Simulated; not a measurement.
Rock-salt YN was calculated with revPBE (PAW).

Numerical settings: plane-wave cutoff 520 eV, 12×12×12 k mesh, Fermi–Dirac smearing 0.01 eV, scalar-relativistic PAW data made under PBE.

Cell (relaxed at this level):

```cif
data_N4Y4
_chemical_formula_sum 'Y4 N4'
_space_group_name_H-M_alt 'Fm-3m'
_space_group_IT_number 225
_space_group_name_Hall '-F 4 2 3'
_cell_length_a 4.93043
_cell_length_b 4.93043
_cell_length_c 4.93043
_cell_angle_alpha 90.000
_cell_angle_beta 90.000
_cell_angle_gamma 90.000
loop_
_atom_site_label
_atom_site_type_symbol
_atom_site_symmetry_multiplicity
_atom_site_Wyckoff_symbol
_atom_site_fract_x
_atom_site_fract_y
_atom_site_fract_z
_atom_site_occupancy
Y1 Y 4 a 0.00000 0.00000 0.00000 1
N1 N 4 b 0.50000 0.50000 0.50000 1
```
(The calculation used a cell of 2 atoms; values per cell refer to that cell.)

What does this level give for the band gap, direct gap at Γ, smallest direct gap on the k points sampled, bulk modulus and pressure derivative B′ of the bulk modulus?


band gap: 0.27 eV
direct gap at Γ: 3.13 eV
smallest direct gap on the k points sampled: 0.68 eV
bulk modulus: 152 GPa
pressure derivative B′ of the bulk modulus: 4.2

Spin–orbit coupling is not included.

Computed values are for the static lattice.

Computing time: roughly 30 core-seconds.

The program is an electronic-structure code.
